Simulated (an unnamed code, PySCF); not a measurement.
Wanted: the gas-phase enthalpy of formation of C/C=C/[SiH2]C [methyl-[(E)-prop-1-enyl]silane] at 298 K. Reaction (SMILES): C/C=C/[SiH2]C [methyl-[(E)-prop-1-enyl]silane] + 2 C (CH4) + [SiH4] (SiH4) -> C=C (C2H4) [ethene] + CC (C2H6) [ethane] + 2 C[SiH3]; bond separation energy.

Geometries: B3LYP-D3(BJ)/def2-TZVP minima from the unnamed code, one conformer each, not searched for the lowest. Correlated levels leave the core frozen unless marked. Open shells are spin-unrestricted. No spin-orbit coupling. Non-relativistic. CBS(X,Y): correlation extrapolated as X^-3; Hartree-Fock from the larger set. The bracket is a focal-point correction in the basis named. Thermal terms are rigid-rotor harmonic-oscillator values from B3LYP-D3(BJ) frequencies (unnamed code or PySCF) at 298.15 K and 1 atm. 1 Eh = 627.5095 kcal/mol. PBE is always shown; the other two functionals were drawn at random. The atomisation route leaves out scalar relativity and anharmonic zero-point terms, the atoms' spin-orbit terms, and in the frozen-core level the core correlation. Atomic data: G2/97 table in ASE, which holds older values for B and Si.

Tabulated enthalpies of formation of the partners: C (CH4) -17.8 kcal/mol, ATcT 1.112; C=C (C2H4) 12.6 kcal/mol, ATcT 1.112; CC (C2H6) -20.0 kcal/mol, ATcT 1.112; C[SiH3] -7.0 kcal/mol, G2/97 table; [SiH4] (SiH4) 8.2 kcal/mol, G2/97 table. G2/97 and CRC values are older and not checked against later work.

| level | computed ΔH of the reaction (kcal/mol) | ΔHf by atomisation and measured atoms (kcal/mol) |
|---|---|---|
| PBE/def2-TZVPD (unnamed code) | 8.4 | -11.1 |
| r2SCAN-D4/def2-TZVPD (unnamed code + dftd4) | 9.6 | -2.5 |
| wB97M-V/def2-TZVPD (unnamed code) | 8.3 | -2.4 |
| RI-MP2/CBS(cc-pV(T+d)Z,cc-pV(Q+d)Z)+[CCSD(T)-MP2]/cc-pV(T+d)Z (unnamed code) | 8.5 | -1.7 |

Question: Derive ΔHf from the reaction at each level, and compare how far the levels part by the two routes.

Answer: 
The partners sum to 6.0 kcal/mol (products minus other reactants), so ΔHf = (6.0 - ΔH):
- PBE/def2-TZVPD: -2.4
- r2SCAN-D4/def2-TZVPD: -3.6
- wB97M-V/def2-TZVPD: -2.3
- RI-MP2/CBS(cc-pV(T+d)Z,cc-pV(Q+d)Z)+[CCSD(T)-MP2]/cc-pV(T+d)Z: -2.5
All levels span 1.3 kcal/mol by the reaction and 9.4 by atomisation; without PBE they span 1.3 and 0.8. The target has no sound value in the tables used.
